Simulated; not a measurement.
## A basis-limit estimate, worked out

An elementary step of CH₃FOS, closed shell (CH₂OS ([OH][CH][S]) + HF → CH₂OS ([O][CH][SH]) + HF; bonds formed: H1–F7, S5–H6; bonds broken: H1–O2, H6–F7). “Start” is the structure reached by relaxing down from the saddle towards the reactants; PBE0-D4/def2-TZVP structures. The saddle:

```csv
atom,x (Å),y (Å),z (Å)
H1,-0.9617,0.6286,0.1781
O2,-0.4814,0.5832,-0.8836
C3,0.5323,-0.1525,-0.8064
H4,1.1032,-0.3011,-1.7258
S5,1.0762,-0.9213,0.5896
H6,-0.1138,-0.2829,1.3156
F7,-1.1547,0.4460,1.3325
```

Basis: def2-TZVPP and def2-QZVPP; cores frozen in the correlated methods.

Energies in eV:

| quantity | saddle | start |
| --- | --- | --- |
| Hartree–Fock, triple zeta (X = 3) | -16639.98045 | -16640.91700 |
| Hartree–Fock, quadruple zeta (X = 4) | -16640.53910 | -16641.48025 |
| MP2 correlation, X = 3 | -23.55141 | -23.10138 |
| MP2 correlation, X = 4 | -25.49141 | -25.04496 |
| CCSD(T) correlation, X = 3 | -25.02157 | -24.61866 |

Question: Work out the barrier at the basis limit: extrapolate Hartree–Fock as E(X) = E∞ + A exp(−7.88 √X) and the MP2 correlation as E(X) = E∞ + B X^−2.97 (the exponents that Neese and Valeev fitted for def2-TZVPP and QZVPP), then add CCSD(T) − MP2 in triple zeta.

Answer: Each step is linear, so take the differences first (saddle − start): Hartree–Fock 0.93655 (X = 3) and 0.94115 (X = 4); MP2 correlation -0.45003 and -0.44645; CCSD(T) correlation -0.40291.
Two points give E∞ = E(4) + w [E(4) − E(3)], with w = 1/(exp(7.88 (2 − √3)) − 1) = 0.1377 for Hartree–Fock and w = 1/((4/3)^2.97 − 1) = 0.7407 for the correlation.
Hartree–Fock: 0.94115 + 0.1377 × 0.00460 = 0.9418 eV.
MP2 correlation: -0.44645 + 0.7407 × 0.00358 = -0.4438 eV.
CCSD(T) − MP2: -0.40291 − (-0.45003) = 0.0471 eV.
Sum: 0.9418 + (-0.4438) + 0.0471 = 0.5451 eV, or 12.57 kcal/mol. Plain CCSD(T) in triple zeta gives 0.5336 eV, so the larger basis shifts the result by 0.0115 eV.

T1 diagnostic: at most 0.019.

Labels in which every atom is bracketed show which atoms are joined, not bond orders.

For scale, one of the runs: CCSD(T)/def2-TZVPP, 177 basis functions, launched by `dft run in.yaml --threads 2 --pin off --events-out ev --progress --plain --max-ram 4352MiB`. Hardware: 2 CPU threads of an AMD EPYC 9R45, shared host. Wall time 20 s; peak host memory 1.7 GiB.
